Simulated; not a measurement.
System: CHO, net charge 0, doublet state. It need not be the lowest isomer of its formula. 
Geometry from a B3LYP-D3(BJ)/def2-TZVP optimisation:
```xyz
3

C     -0.0532    -0.0464    -0.5816
O     -0.0624     0.0024     0.5892
H      0.8184     0.2590    -1.2239
```
Charge 0, spin multiplicity 2.

Basis-set convergence of Hartree-Fock and MP2 correlation energies (hartree) with the program. Valence correlation only, unless marked. UHF or UKS for open shells. Spin-orbit coupling is left out. Non-relativistic.

```json
[
 {"basis": "def2-SVP", "functions": "33", "E(HF)": "-113.15916", "E(corr, MP2)": "-0.29439"},
 {"basis": "def2-TZVPP", "functions": "76", "E(HF)": "-113.29831", "E(corr, MP2)": "-0.36544"},
 {"basis": "def2-QZVPP", "functions": "144", "E(HF)": "-113.30348", "E(corr, MP2)": "-0.39275"}
]
```

Extrapolating the two largest sets (X = 3 and 4) as X^-3: E(corr) = (64·(-0.39275) - 27·(-0.36544))/37 = -0.4127 Eh, an estimate of the basis-set limit. The largest set recovers 95.2 % of it, the smallest 71.3 %.
